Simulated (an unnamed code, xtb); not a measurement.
# Ligand exchange: C3H7F + H2S → C3H8S + HF

Species: C3H7F (2-fluoropropane) `CC(C)F`, singlet; H2S (hydrogen sulfide) `S`, singlet; C3H8S (2-propanethiol) `CC(C)S`, singlet; HF (hydrogen fluoride), singlet. The partners trade F for SH: C–F and H–SH bonds give way to C–SH and H–F.

Shapes, held fixed at every level: PBE0-D4/def2-TZVP. Flexible molecules stand in one conformer, not always the lowest. Programs: unnamed code, xtb 6.7.1. The zero-point and thermal change to 298 K, harmonic and unscaled (PBE0-D4/def2-TZVP), is +4.6 kJ/mol.

(1) Estimate ΔH(298 K) of this reaction.

Results:

(1) The highest level, CCSD(T)/CBS estimate, gives ΔH(298 K) = -17.3 kJ/mol; the levels span -17.3 to +35.5. They disagree on the sign: 3 of 8 are positive. The column of differences is taken from that level and isn't an error. No measured value is set beside it here. The CBS estimate extrapolates MP2 from def2-TZVPP and def2-QZVPP and adds CCSD(T) − MP2 in the triple-zeta set, cores frozen.

```csv
level,kind,ΔH(298 K) (kJ/mol),less CCSD(T)/CBS estimate
GFN0-xTB,semi-empirical,+35.5,+52.8
HF/def2-TZVPP,Hartree–Fock,+16.2,+33.5
SPW92/def2-TZVPP,LDA,-6.4,+10.9
PBE-D4/def2-TZVPP,GGA,-9.1,+8.2
wB97X-V/def2-TZVPP,range-separated hybrid,-0.9,+16.4
MP2/def2-SVP,perturbation theory,-8.7,+8.6
CCSD/def2-SVP,coupled cluster or CI,+5.9,+23.2
CCSD(T)/CBS estimate,coupled cluster or CI,-17.3,0.0
```

The unnamed code was a development build.
